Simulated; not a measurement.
**Molecular dynamics of H5NSi**

Input:

```yaml
crystal:
  periodic: [false, false, false]
  atoms:
    - { symbol: Si, position_ang: [0.004186, -0.005393, -0.05581] }
    - { symbol: H, position_ang: [-0.702345, -0.971951, 0.827939] }
    - { symbol: H, position_ang: [1.175723, 0.59105, 0.725606] }
    - { symbol: "N", position_ang: [-0.848528, 1.369733, -0.658382] }
    - { symbol: H, position_ang: [-1.505779, 1.335145, -1.478892] }
    - { symbol: H, position_ang: [-0.933505, 2.19415, -0.080928] }
    - { symbol: H, position_ang: [0.530618, -0.859602, -1.144705] }
basis:
  gaussian: { orbitals: def2-SVP }
hamiltonian:
  xc: cam_b3lyp
md:
  timestep: 0.5
  n_steps: 150
  ensemble: nvt_nose_hoover
  temperature: 100.0
  initial_velocities: maxwell_boltzmann
  seed: 511934
  nose_hoover: { tau: 100.0, chain_length: 1 }
```

Command:

```bash
$ dft run input.yaml --threads 1 --pin off --max-ram 2048MiB --backend cpu --events-out ev --progress --plain --runs-dir out
```

It goes on from the last frame of an earlier run, with new velocities.

Output, in part (one step line in 6, the closing report, with atoms numbered from 0):

```
md step     0: t =     0.00 fs  T =   100.0 K  F+E_penalty+E_count = -9445.02540246 eV  E_kin = 0.064630 eV  conserved = -9444.96077246 eV  (23 SCF iters)
md step     6: t =     3.00 fs  T =   158.5 K  F+E_penalty+E_count = -9445.06422550 eV  E_kin = 0.102411 eV  conserved = -9444.96180428 eV  (23 SCF iters)
md step    12: t =     6.00 fs  T =   142.5 K  F+E_penalty+E_count = -9445.05359553 eV  E_kin = 0.092094 eV  conserved = -9444.96142817 eV  (23 SCF iters)
md step    18: t =     9.00 fs  T =    92.0 K  F+E_penalty+E_count = -9445.02041388 eV  E_kin = 0.059456 eV  conserved = -9444.96076093 eV  (23 SCF iters)
md step    24: t =    12.00 fs  T =   132.0 K  F+E_penalty+E_count = -9445.04747899 eV  E_kin = 0.085332 eV  conserved = -9444.96183037 eV  (23 SCF iters)
md step    30: t =    15.00 fs  T =    91.5 K  F+E_penalty+E_count = -9445.02078251 eV  E_kin = 0.059109 eV  conserved = -9444.96125343 eV  (23 SCF iters)
md step    36: t =    18.00 fs  T =    99.3 K  F+E_penalty+E_count = -9445.02555978 eV  E_kin = 0.064147 eV  conserved = -9444.96086477 eV  (23 SCF iters)
md step    42: t =    21.00 fs  T =   155.0 K  F+E_penalty+E_count = -9445.06277596 eV  E_kin = 0.100193 eV  conserved = -9444.96186498 eV  (23 SCF iters)
md step    48: t =    24.00 fs  T =    95.6 K  F+E_penalty+E_count = -9445.02384845 eV  E_kin = 0.061756 eV  conserved = -9444.96120534 eV  (23 SCF iters)
md step    54: t =    27.00 fs  T =    77.1 K  F+E_penalty+E_count = -9445.01181225 eV  E_kin = 0.049838 eV  conserved = -9444.96091043 eV  (23 SCF iters)
md step    60: t =    30.00 fs  T =   110.1 K  F+E_penalty+E_count = -9445.03399226 eV  E_kin = 0.071140 eV  conserved = -9444.96165515 eV  (23 SCF iters)
md step    66: t =    33.00 fs  T =   107.4 K  F+E_penalty+E_count = -9445.03197484 eV  E_kin = 0.069411 eV  conserved = -9444.96123127 eV  (23 SCF iters)
md step    72: t =    36.00 fs  T =   108.4 K  F+E_penalty+E_count = -9445.03255108 eV  E_kin = 0.070080 eV  conserved = -9444.96093549 eV  (23 SCF iters)
md step    78: t =    39.00 fs  T =   166.6 K  F+E_penalty+E_count = -9445.07114196 eV  E_kin = 0.107651 eV  conserved = -9444.96171729 eV  (23 SCF iters)
md step    84: t =    42.00 fs  T =   135.7 K  F+E_penalty+E_count = -9445.05109944 eV  E_kin = 0.087685 eV  conserved = -9444.96129613 eV  (22 SCF iters)
md step    90: t =    45.00 fs  T =    58.6 K  F+E_penalty+E_count = -9445.00115435 eV  E_kin = 0.037868 eV  conserved = -9444.96085410 eV  (22 SCF iters)
md step    96: t =    48.00 fs  T =    93.0 K  F+E_penalty+E_count = -9445.02433253 eV  E_kin = 0.060113 eV  conserved = -9444.96162917 eV  (22 SCF iters)
md step   102: t =    51.00 fs  T =    91.0 K  F+E_penalty+E_count = -9445.02280392 eV  E_kin = 0.058786 eV  conserved = -9444.96124142 eV  (23 SCF iters)
md step   108: t =    54.00 fs  T =    98.6 K  F+E_penalty+E_count = -9445.02774486 eV  E_kin = 0.063713 eV  conserved = -9444.96102316 eV  (22 SCF iters)
md step   114: t =    57.00 fs  T =   135.7 K  F+E_penalty+E_count = -9445.05259878 eV  E_kin = 0.087726 eV  conserved = -9444.96159742 eV  (22 SCF iters)
md step   120: t =    60.00 fs  T =   109.6 K  F+E_penalty+E_count = -9445.03564397 eV  E_kin = 0.070861 eV  conserved = -9444.96122992 eV  (22 SCF iters)
md step   126: t =    63.00 fs  T =   101.2 K  F+E_penalty+E_count = -9445.03039291 eV  E_kin = 0.065412 eV  conserved = -9444.96111434 eV  (23 SCF iters)
md step   132: t =    66.00 fs  T =    99.0 K  F+E_penalty+E_count = -9445.02959583 eV  E_kin = 0.063981 eV  conserved = -9444.96147802 eV  (23 SCF iters)
md step   138: t =    69.00 fs  T =    98.4 K  F+E_penalty+E_count = -9445.02920601 eV  E_kin = 0.063605 eV  conserved = -9444.96124359 eV  (22 SCF iters)
md step   144: t =    72.00 fs  T =   126.2 K  F+E_penalty+E_count = -9445.04749653 eV  E_kin = 0.081539 eV  conserved = -9444.96126121 eV  (22 SCF iters)
md step   150: t =    75.00 fs  T =   107.0 K  F+E_penalty+E_count = -9445.03559044 eV  E_kin = 0.069181 eV  conserved = -9444.96137504 eV  (24 SCF iters)
Total energy: -9445.03570249 eV, -347.0986599913 hartree
Atom 0 at     0.018771    -0.001459    -0.061290 Å, force     0.119278     0.415309     0.608317 eV/Å
Atom 1 at    -0.928253    -0.901165     0.649422 Å, force     0.031371    -0.201001     0.097715 eV/Å
Atom 2 at     1.072759     0.486097     0.934909 Å, force    -0.415533    -0.203650    -0.540462 eV/Å
Atom 3 at    -0.859854     1.357061    -0.653981 Å, force    -0.134119     1.117491     0.000297 eV/Å
Atom 4 at    -1.769881     1.233756    -1.090802 Å, force     0.154202    -0.027781     0.039714 eV/Å
Atom 5 at    -0.709556     2.355924    -0.425367 Å, force     0.081001    -1.092617    -0.138437 eV/Å
Atom 6 at     0.650657    -0.819350    -1.127618 Å, force     0.163801    -0.007751    -0.067144 eV/Å
Dipole moment:    -0.167563     0.223185    -0.049587 e Å
```

All steps were run. The conserved energy stayed within 0.16 meV per atom of its start (net change -0.086 meV per atom), so the integration is sound. A run of 0.075 ps of so small a system gives no equilibrium averages.

The same pairs are bonded in the first frame and the last. Pairs count as bonded within 1.25 times the sum of covalent radii (0.12 Å more for H–H).

Last frame:

```xyz
7
Properties=species:S:1:pos:R:3
Si 0.019 -0.002 -0.061
H -0.928 -0.901 0.649
H 1.073 0.486 0.935
N -0.860 1.357 -0.654
H -1.770 1.234 -1.091
H -0.710 2.356 -0.425
H 0.651 -0.819 -1.128
```

Run time: 4.1 min on 1 thread of Intel(R) Xeon(R) Platinum 8259CL CPU @ 2.50GHz (Skylake/Cascade Lake) (shared host), peak memory 0.13 GiB.
